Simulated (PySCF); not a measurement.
**TDDFT excited states: C3H3NS**

Species: C₃H₃NS.
SMILES: `N#CCC=S`

Computed with TDDFT CAM-B3LYP/def2-SVPD, vertical, gas phase, core orbitals frozen in the response (PySCF). Geometry: PBE0-D3(BJ)/def2-SVP, one conformer, isolated molecule. Torsions of this conformer, `[N:1]#[C:2][CH2:3][CH:4]=[S:5]`: C2–C3–C4–S5 -135°.

```json
{"state": "S1", "E (eV)": "2.39", "ν̃ (cm⁻¹)": "19310", "f": "0.0000", "|μ| (D)": "0.04", "main configurations (H = HOMO, L = LUMO)": "H→L (99%)"}
{"state": "S2", "E (eV)": "6.05", "ν̃ (cm⁻¹)": "48780", "f": "0.219", "|μ| (D)": "3.09", "main configurations (H = HOMO, L = LUMO)": "H-1→L (90%)"}
{"state": "S3", "E (eV)": "6.44", "ν̃ (cm⁻¹)": "51950", "f": "0.020", "|μ| (D)": "0.90", "main configurations (H = HOMO, L = LUMO)": "H→L+1 (52%), H-2→L (24%), H-5→L (10%)"}
{"state": "S4", "E (eV)": "6.48", "ν̃ (cm⁻¹)": "52280", "f": "0.048", "|μ| (D)": "1.40", "main configurations (H = HOMO, L = LUMO)": "H→L+1 (32%), H-2→L (30%), H-5→L (16%)"}
{"state": "S5", "E (eV)": "6.78", "ν̃ (cm⁻¹)": "54680", "f": "0.012", "|μ| (D)": "0.67", "main configurations (H = HOMO, L = LUMO)": "H-3→L (75%), H-2→L (15%)"}
{"state": "S6", "E (eV)": "6.95", "ν̃ (cm⁻¹)": "56030", "f": "0.040", "|μ| (D)": "1.23", "main configurations (H = HOMO, L = LUMO)": "H→L+2 (62%), H→L+5 (26%)"}
{"state": "S7", "E (eV)": "7.15", "ν̃ (cm⁻¹)": "57650", "f": "0.0084", "|μ| (D)": "0.56", "main configurations (H = HOMO, L = LUMO)": "H-5→L (53%), H-2→L (20%)"}
{"state": "S8", "E (eV)": "7.30", "ν̃ (cm⁻¹)": "58890", "f": "0.051", "|μ| (D)": "1.36", "main configurations (H = HOMO, L = LUMO)": "H→L+3 (86%)"}
{"state": "S9", "E (eV)": "7.44", "ν̃ (cm⁻¹)": "60030", "f": "0.028", "|μ| (D)": "1.00", "main configurations (H = HOMO, L = LUMO)": "H→L+4 (42%), H→L+5 (23%), H→L+2 (17%)"}
{"state": "S10", "E (eV)": "7.69", "ν̃ (cm⁻¹)": "62060", "f": "0.0015", "|μ| (D)": "0.23", "main configurations (H = HOMO, L = LUMO)": "H→L+6 (82%)"}
```

Triplets, Tamm–Dancoff:

| state | E (eV) | λ (nm) | main configurations (H = HOMO, L = LUMO) |
| --- | --- | --- | --- |
| T1 | 1.88 | 658.5 | H→L (98%) |
| T2 | 3.23 | 383.9 | H-1→L (89%) |
| T3 | 5.72 | 216.7 | H-5→L (56%), H-2→L (23%), H-3→L (9%) |
| T4 | 6.10 | 203.1 | H→L+1 (44%), H→L+2 (10%) |

The lowest singlet comes at 518 nm (231 kJ/mol) in the visible; it is dark (f under 0.0005); its leading configuration is HOMO→LUMO (99%). The strongest level in the table is S2 at 6.05 eV (205 nm, f = 0.219). S1 has the pattern of n→π* at C=S. Of the 10 states listed, 7 reach f = 0.01 and 1 stays under 0.0005. Weighted by f, the mean energy of these states is 6.49 eV. The listed states span 5.30 eV, and the widest gap between neighbours is 3.65 eV (S1 to S2). S1 lies in the visible range (380 to 750 nm), at 518 nm, dark in the vertical dipole picture (f under 0.0005); light of that wavelength is green, and its complementary colour is purple; a Tamm–Dancoff triplet lies at 658 nm, without intensity as long as spin–orbit coupling is left out. The vertical ionisation energy (ΔSCF) is 9.62 eV, 1.93 eV above S10. Singlets were solved by full linear response, triplets in the Tamm–Dancoff approximation.

Time: 30 s. Hardware: one thread of an x86-64 server, no GPU, shared host.
